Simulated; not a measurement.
System: C4H8Si2, net charge 0, singlet state. SMILES: C1=C[SiH2][SiH2]C=C1
Coordinates optimised at B3LYP-D3(BJ)/def2-TZVP:
```
C
C 1 1.3433
H 1 1.0871 2 115.96
H 2 1.0874 1 117.18 3 0.00
C 2 1.4695 4 112.64 1 180.00
C 5 1.3433 2 130.18 4 -180.00
H 6 1.0871 5 115.96 2 -180.00
H 5 1.0874 6 117.18 7 0.00
Si 1 1.8684 3 117.65 2 180.00
H 9 1.4854 1 109.75 3 -58.71
H 9 1.4854 10 107.09 1 -119.07
Si 6 1.8684 7 117.65 5 -180.00
H 12 1.4854 6 109.75 7 58.71
H 12 1.4854 13 107.09 6 119.07
```
Charge 0, spin multiplicity 1.
Unstable Hartree-Fock reference: C1=C[SiH2][SiH2]C=C1.

Property: enthalpy of formation at 298 K (from the atomisation energy, B3LYP-D3(BJ)/def2-TZVP harmonic zero-point and thermal terms from the program, and the atoms' enthalpies of formation in the G2/97 table, which holds older values for B and Si; no spin-orbit terms, and no core term in the frozen-core levels), in kcal/mol. Correlated levels leave the core frozen unless marked. UHF or UKS for open shells. Spin-orbit coupling is left out. Non-relativistic unless marked X2C. The coupled-cluster limit lacks core correlation, which all-electron functionals hold. CBS(X,Y): correlation extrapolated as X^-3; Hartree-Fock from the larger set.

| level | program | enthalpy of formation at 298 K (kcal/mol) |
|---|---|---|
| HF/6-31G | unnamed code | 469.0 |
| HF/aug-cc-pV(T+d)Z | unnamed code | 381.9 |
| BLYP-D4/def2-TZVPD | unnamed code + dftd4 | 57.0 |
| r2SCAN/def2-TZVPD | unnamed code | 49.8 |

Q: Predict the CCSD(T)/CBS(cc-pV(T+d)Z,cc-pV(Q+d)Z) result.

A: 52.6 kcal/mol, so r2SCAN/def2-TZVPD differs from it by -2.8 kcal/mol.
